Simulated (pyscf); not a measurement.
`[CH3][C]([CH3])([CH3])[O][Sn]([OH])([OH])[OH]` → `[OH][Sn]([OH])([OH])[OH]` + `[CH2]=[C]([CH3])[CH3]`, an elimination (singlet surface; C–O, C–H broken, H–O formed). PySCF, gas phase, ωB97X-D3(BJ)/def2-SVP geometries. Energies in kJ/mol from the reactant's lowest minimum found.

Small-basis levels: PySCF, no dispersion term, spherical d functions. AM1 to PM7: differences of heats of formation from MOPAC, which are fitted to 298 K values and so differ in kind from electronic energies by zero-point and thermal terms. GFN2-xTB: tblite. Cost: rough CPU time at the saddle relative to B3LYP/6-31G*+LANL2DZ, from one job on a shared machine.

| level | barrier | reaction energy | cost |
|---|---|---|---|
| HF/6-31G*+LANL2DZ | 322.2 | +75.6 | 0.1 |
| MP2/6-31G*+LANL2DZ | 284.8 | +108.3 | 0.2 |
| SVWN5/6-31G*+LANL2DZ | 235.8 | +160.8 | 1 |
| BP86/6-31G*+LANL2DZ | 226.9 | +87.6 | 2 |
| PBE/6-31G*+LANL2DZ | 230.0 | +101.0 | 2 |
| M06-2X/6-31G*+LANL2DZ | 287.8 | +122.5 | 3 |
| B3LYP/6-311+G**+LANL2DZ | 225.5 | +46.1 | 2 |
| PBE/def2-SVP | 218.4 | +90.1 | 3 |
| B3LYP/def2-SVP | 241.3 | +74.2 | 2 |
| GFN2-xTB | 258.2 | +123.9 | – |
| AM1 | 384.3 | +16.3 | – |
| PM3 | 300.5 | +19.3 | – |
| ωB97M-D3(BJ)/def2-TZVP | 247.1 | +72.2 | – |

Against the last row the barrier runs from -28.7 (PBE/def2-SVP) to +137.3 kJ/mol (AM1). ωB97M-D3(BJ)/def2-TZVP has limits of its own. On the product side the descent ends in a bound adduct (not fully relaxed), 36.3 kJ/mol under the separated species and 207.7 kJ/mol under the saddle at ωB97X-D3(BJ)/def2-TZVP. At ωB97X-D3(BJ)/def2-TZVP the barrier from the zero used here is 260.0 kJ/mol. This is the saddle that the search found; another between the same sides may lie lower. In the def2 sets elements past Kr carry core potentials, without spin-orbit coupling.
